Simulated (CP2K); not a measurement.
# S2F2 (Thio-thionyl fluoride) at PM3

What is the vertical electron affinity of S2F2 (Thio-thionyl fluoride) at PM3? 

The calculation is run with CP2K 2026.2.

5 further runs of the same task are left out: 4 that didn't finish, 1 set aside as unsound or not needed.

### Step 1. The structure to begin with

S2F2: 4 atoms, total charge 0, spin state singlet. As SMILES, `FS(F)=S`. The shape is that of a PBE0-D4/def2-TZVP optimisation.

Bond lengths: F1–S2 1.606 Å, S2–F3 1.606 Å, S2–S4 1.859 Å. Angles: F1–S2–F3 92.0°, F1–S2–S4 107.9°, F3–S2–S4 107.9°.

### Step 2. A single-point energy at PM3

job.inp reads:

```
&GLOBAL
  PROJECT job
  RUN_TYPE ENERGY
  PRINT_LEVEL MEDIUM
&END GLOBAL
&FORCE_EVAL
  METHOD QS
  &DFT
    &QS
      METHOD PM3
      EPS_DEFAULT 1.0E-10
      &SE
        &COULOMB
          CUTOFF [angstrom] 50
          RC_RANGE [angstrom] 0
        &END COULOMB
        &EXCHANGE
          CUTOFF [angstrom] 50
          RC_RANGE [angstrom] 0
        &END EXCHANGE
      &END SE
    &END QS
    &POISSON
      PERIODIC NONE
      POISSON_SOLVER ANALYTIC
    &END POISSON
    &SCF
      SCF_GUESS ATOMIC
      EPS_SCF 1.0E-07
      MAX_SCF 100
      ADDED_MOS 8
      &DIAGONALIZATION
        ALGORITHM STANDARD
      &END DIAGONALIZATION
      &MIXING
        METHOD DIRECT_P_MIXING
        ALPHA 0.4
      &END MIXING
    &END SCF
    &PRINT
      &MOMENTS
        PERIODIC F
        REFERENCE COM
        MAX_MOMENT 1
      &END MOMENTS
      &MO ON
        ENERGIES T
        OCCUPATION_NUMBERS T
        NDIGITS 6
        &EACH
          QS_SCF 0
        &END EACH
        ADD_LAST NUMERIC
      &END MO
      &HIRSHFELD OFF
      &END HIRSHFELD
    &END PRINT
  &END DFT
  &SUBSYS
    &CELL
      ABC 13.3 14.5 14.4
      PERIODIC NONE
    &END CELL
    &COORD
      UNIT bohr
      F      1.3888164     0.6364409     2.2658761
      S     -0.9087504    -0.1702076     0.4549138
      F      0.5923536    -2.6124330    -0.5408207
      S     -1.0724385     2.1461809    -2.1799692
    &END COORD
    &TOPOLOGY
      &CENTER_COORDINATES
      &END CENTER_COORDINATES
    &END TOPOLOGY
  &END SUBSYS
&END FORCE_EVAL
```

Launch:

```
$ OMP_NUM_THREADS=1 cp2k.psmp -i job.inp -o job.out
```

Log:

```text
CP2K| version string:                                       CP2K version 2026.2
[...]
 GLOBAL| Method name                                                        CP2K
[...]
 GLOBAL| Run type                                                         ENERGY
[...]
 *** WARNING in qs_environment.F:2210 :: More added MOs requested than     ***
 *** available. The full set of unoccupied MOs will be used. Use           ***
 *** 'ADDED_MOS -1' to always use all available MOs and to get rid of this ***
[...]
                             - Atoms:                                          4
[...]
                             - Spherical basis functions:                     16
[...]
 Number of electrons:                                                         26
[...]
     1 P_Mix/Diag. 0.40E+00    0.0     0.80437034       -43.6447911936 -4.36E+01
[...]
    19 DIIS/Diag.  0.30E-06    0.0     0.00000009       -45.9948459209 -2.98E-13
  *** SCF run converged in    19 steps ***
  Core-core repulsion energy [eV]:                           1424.04467361237744
  Core Hamiltonian energy [eV]:                             -2121.14885768040222
  Two-electron integral energy [eV]:                        -1108.95844741907217
  Electronic energy [eV]:                                   -2675.62808138993796
  Total energy [eV]:                                        -1251.58340777756075
  Atomic reference energy [eV]:                              1249.33886531508892
  Heat of formation [kcal/mol]:                               -51.76038291752531
[...]
 SE_DIPOLE| Moment [Debye]          1.27552632       1.26866993      -1.83060771
 SE_DIPOLE| Derivative [a.u.]       0.00000000       0.00000000       0.00000000
 ENERGY| Total FORCE_EVAL ( QS ) energy [hartree]            -45.994845920928967
[...]
```

Run time: 0.2 s. Hardware: 1 thread of Arm Neoverse V2, shared host.

### Step 3. The doublet anion at the same level

job.inp reads:

```
&GLOBAL
   PROJECT job
   RUN_TYPE ENERGY
   PRINT_LEVEL MEDIUM
&END GLOBAL

&FORCE_EVAL
   METHOD QUICKSTEP
   &DFT
      CHARGE -1
      MULTIPLICITY 2
      SPIN_POLARIZED T
      &QS
         METHOD PM3
         EPS_DEFAULT 1.0E-10
         &SE
            &COULOMB
               CUTOFF [angstrom] 50
               RC_RANGE [angstrom] 0
            &END COULOMB
            &EXCHANGE
               CUTOFF [angstrom] 50
               RC_RANGE [angstrom] 0
            &END EXCHANGE
         &END SE
      &END QS
      ! no periodic images
      &POISSON
         PERIODIC NONE
         POISSON_SOLVER ANALYTIC
      &END POISSON
      ! SCF settings
      &SCF
         SCF_GUESS ATOMIC
         EPS_SCF 1.0E-07
         MAX_SCF 100
         ADDED_MOS 8
         &DIAGONALIZATION
            ALGORITHM STANDARD
         &END DIAGONALIZATION
         &MIXING
            METHOD DIRECT_P_MIXING
            ALPHA 0.4
         &END MIXING
      &END SCF
      ! extra output
      &PRINT
         &MOMENTS
            PERIODIC F
            REFERENCE COM
            MAX_MOMENT 1
         &END MOMENTS
         &MO ON
            ENERGIES T
            OCCUPATION_NUMBERS T
            NDIGITS 6
            &EACH
               QS_SCF 0
            &END EACH
            ADD_LAST NUMERIC
         &END MO
         &HIRSHFELD OFF
         &END HIRSHFELD
      &END PRINT
   &END DFT
   ! atoms, cell and kinds
   &SUBSYS
      ! vacuum box
      &CELL
         ABC 13.3 14.5 14.4
         PERIODIC NONE
      &END CELL
      &COORD
         UNIT bohr
         F      1.3888164     0.6364409     2.2658761
         S     -0.9087504    -0.1702076     0.4549138
         F      0.5923536    -2.6124330    -0.5408207
         S     -1.0724385     2.1461809    -2.1799692
      &END COORD
      &TOPOLOGY
         &CENTER_COORDINATES
         &END CENTER_COORDINATES
      &END TOPOLOGY
   &END SUBSYS
&END FORCE_EVAL
```

Launch:

```
$ OMP_NUM_THREADS=1 cp2k.psmp job.inp > job.out
```

Log:

```text
CP2K| version string:                                       CP2K version 2026.2
[...]
 GLOBAL| Method name                                                        CP2K
[...]
 GLOBAL| Run type                                                         ENERGY
[...]
 *** WARNING in qs_environment.F:2191 :: More ADDED_MOs requested for beta ***
 *** spin than available.                                                  ***
 *** WARNING in qs_environment.F:2210 :: More added MOs requested than     ***
 *** available. The full set of unoccupied MOs will be used. Use           ***
 *** 'ADDED_MOS -1' to always use all available MOs and to get rid of this ***
[...]
                             - Atoms:                                          4
[...]
                             - Spherical basis functions:                     16
[...]
 Number of electrons:                                                         14
[...]
     1 P_Mix/Diag. 0.40E+00    0.0     0.43291260       -44.0599394213 -4.41E+01
[...]
    29 DIIS/Diag.  0.50E-07    0.0     0.00000004       -46.1268977240 -3.20E-13
  *** SCF run converged in    29 steps ***
  Core-core repulsion energy [eV]:                           1424.04467361237744
  Core Hamiltonian energy [eV]:                             -2168.28196333176766
  Two-electron integral energy [eV]:                        -1021.87886071918751
  Electronic energy [eV]:                                   -2679.22139369136175
  Total energy [eV]:                                        -1255.17672007898409
  Atomic reference energy [eV]:                              1249.33886531508892
  Heat of formation [kcal/mol]:                              -134.62413968473203
[...]
 SE_DIPOLE| Moment [Debye]          0.43115280       2.87149555      -3.44633858
 SE_DIPOLE| Derivative [a.u.]       0.00000000       0.00000000       0.00000000
 ENERGY| Total FORCE_EVAL ( QS ) energy [hartree]            -46.126897723967190
[...]
```

Wall time 0.24 s (1 thread of Arm Neoverse V2, shared host).

### Step 4. Summary of results

Level: PM3.

| quantity | value |
| --- | --- |
| singlet S2F2: total energy | -45.99485 Eh |
| singlet S2F2: dipole moment | 2.57 D |
| singlet S2F2: HOMO energy | -10.18 eV |
| singlet S2F2: LUMO energy | -3.36 eV |
| singlet S2F2: HOMO–LUMO gap | 6.82 eV |
| singlet S2F2: heat of formation | -51.8 kcal/mol |
| doublet anion: total energy | -46.12690 Eh |
| doublet anion: HOMO energy (highest over α and β) | -3.43 eV |
| doublet anion: LUMO energy (lowest over α and β) | 4.73 eV |
| doublet anion: heat of formation | -134.6 kcal/mol |
| vertical electron affinity (to the doublet anion) | 3.593 eV |

**Reading.** At fixed nuclei the extra electron is bound by 3.59 eV (83 kcal/mol). A minimal valence basis can't be trusted even for the sign of an electron affinity.
